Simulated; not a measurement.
The input, for the program:

```yaml
crystal:
  periodic: [false, false, false]
  atoms:
    - {symbol: Si, position_ang: [-0.018512, -0.032402, 1.984634]}
    - {symbol: B, position_ang: [-0.019345, -0.090550, 0.065366]}
    - {symbol: Si, position_ang: [0.028619, 0.119612, -1.935362]}
    - {symbol: H, position_ang: [-0.074158, -1.458803, -2.074031]}
basis:
  gaussian: {orbitals: STO-3G}
magnetization: {spin_polarized: true, initial_magnetization: 2}
hamiltonian: {xc: hf}
output: {orbitals: {seedname: orbitals}}
```

```sh
$ dft run in.yaml --threads 1 --pin off --events-out ev --progress --plain --max-ram 2393MiB
```

Log:

```
266 factors; integrals over basis functions are off by at most 1.1e-4 eV
mean field evaluation 1: about -16214.3156 eV, gradient 7.0e0 eV
mean field evaluation 2: about -16214.3371 eV, gradient 6.9e0 eV
mean field evaluation 4: about -16215.4086 eV, gradient 1.4e0 eV
mean field evaluation 8: about -16215.5713 eV, gradient 1.3e-1 eV
mean field evaluation 16: about -16215.5716 eV, gradient 6.2e-3 eV
mean field evaluation 32: about -16215.1784 eV, gradient 2.2e0 eV
mean field evaluation 64: about -16215.5642 eV, gradient 1.0e-1 eV
mean field evaluation 96: about -16215.5711 eV, gradient 1.0e-2 eV
mean field evaluation 128: about -16212.3315 eV, gradient 7.4e0 eV
mean field evaluation 160: about -16215.4382 eV, gradient 9.0e-1 eV
mean field evaluation 192: about -16213.7492 eV, gradient 1.8e0 eV
mean field evaluation 224: about -16215.4503 eV, gradient 1.6e0 eV
mean field -16215.57195936 eV, -595.9112781970 hartree, gradient 1.9e-6 eV, S^2 2.029388; 2 other end points of the search recorded, 0 dependent functions left out
reference -16215.57195936 eV, -595.9112781970 hartree; 18, 16 occupied and 6, 8 virtual orbitals, 266 factors
Total energy: -16215.57195936 eV, -595.9112781970 hartree
```

Ran on 1 thread of Arm Neoverse V2, shared host: 0.45 s wall, 0.06 GiB peak host memory.
